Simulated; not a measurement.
```xyz
13

C     0.0386   -0.8370    2.2486
C     0.0174   -0.3832    1.0292
C    -0.0035    0.0717   -0.1927
C    -0.6406    1.3884   -0.5302
C     0.6086   -0.6968   -1.3278
H     0.8565   -0.6061    2.9249
H    -0.7609   -1.4631    2.6342
H     0.0929    2.0630   -0.9843
H    -1.0566    1.8723    0.3528
H    -1.4432    1.2487   -1.2618
H     1.3911   -0.1041   -1.8131
H    -0.1452   -0.9179   -2.0906
H     1.0449   -1.6359   -0.9891
```

The species carries charge 0 and has multiplicity 1.

(1) List the PBE/def2-TZVPP orbital energies in eV. (An estimate is asked.)

Results:

(1) The calculation gave: Occupied: -269.26, -268.95, -268.85, -268.85, -268.81, -20.25, -18.28, -17.14, -15.57, -12.04, -11.11, -10.85, -10.47, -10.32, -9.41, -9.10, -8.71, -6.31, -5.73. Lowest empty: -0.44, -0.23, 0.54, 1.56, 1.93, 2.16, 2.40, 3.02.
